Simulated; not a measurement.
Isolated molecules relaxed with PBE0-D4/def2-TZVP; ΔE leaves out vibrations. CCSD(T)/CBS adds triple-zeta CCSD(T) − MP2 to the extrapolated MP2 energy (def2 sets, frozen cores). This one scheme is used for every species. DFT in def2-TZVPP. B3LYP here is the variant with VWN-RPA as its local correlation; programs differ in this. HSE06 is defined as in plane-wave codes. Each species was taken in one conformer, which may not be the lowest.

`CNCC#CS` + NH₃ → `CNCN` + `C#CS`  (substitution at a C–C bond)

```csv
level,ΔE (kJ/mol),difference from CCSD(T)/CBS
LDA (SPW92),39.5,0.6
PBE-D4,41.6,2.7
revPBE-D4,39.9,1.0
BLYP-D4,38.2,-0.7
r2SCAN-D4,41.2,2.3
B97M-V,43.3,4.4
PBE0-D4,42.1,3.2
B3LYP-D4,39.2,0.3
r2SCANh-D4,41.3,2.4
r2SCAN0-D4,41.5,2.6
HSE06-D4,42.4,3.5
BHLYP-D4,39.0,0.1
CAM-B3LYP-D4,37.2,-1.7
ωB97M-V,36.6,-2.3
B2PLYP,38.9,0.0
PBE-QIDH,41.6,2.7
PBE,41.0,2.1
revPBE,42.0,3.1
BLYP,37.9,-1.0
r2SCAN,40.6,1.7
PBE0,41.3,2.4
B3LYP,38.4,-0.5
r2SCANh,40.7,1.8
r2SCAN0,40.8,1.9
HSE06,41.5,2.6
LC-ωPBE,38.8,-0.1
RPA@PBE/def2-TZVPP,34.0,-4.9
HF/def2-SVP,28.5,-10.4
CCSD/def2-SVP,28.9,-10.0
CCSD(T)/def2-SVP,29.6,-9.3
MP2/def2-TZVPP,42.4,3.5
SCS-MP2/def2-TZVPP,39.2,0.3
CCSD/def2-TZVPP,36.6,-2.3
CCSD(T)/def2-TZVPP,37.1,-1.8
HF/def2-QZVPP,35.9,-3.0
MP2/def2-QZVPP,43.5,4.6
SCS-MP2/def2-QZVPP,40.3,1.4
HF/CBS(def2),35.9,-3.0
MP2/CBS(def2),44.1,5.2
CCSD/CBS(def2),38.3,-0.6
CCSD(T)/CBS,38.9,0
```

Largest T1 diagnostic among the species: 0.013.

Leaving LDA and LC-ωPBE aside and taking each functional with its dispersion term where it has one, the values, not all of them listed here, spread over 7.0 kJ/mol, from ωB97X-V to B97M-V. At CCSD(T), def2-SVP lies −9.3 kJ/mol from the extrapolated value and def2-TZVPP −1.8 kJ/mol.

CCSD(T)/CBS has its own doubt, a few kJ/mol and more with outer-core shells, so smaller differences from it don't rank the levels.

Wall times of runs on species here (4 to 13 atoms): revPBE-D4/def2-TZVPP single point (4 runs), 0.56 to 3.1 s each; CAM-B3LYP-D4/def2-TZVPP single point (4 runs), 0.56 to 4.1 s each; wB97X-V/def2-TZVPP single point (4 runs), 1.9 to 11 s each; CCSD(T)/def2-TZVPP single point (4 runs), 1.6 s to 8.4 min each. They ran on 2 to 4 threads of various AMD EPYC and Arm Neoverse processors (where recorded). Some hosts were shared, so the times are rough. The program was a development build.
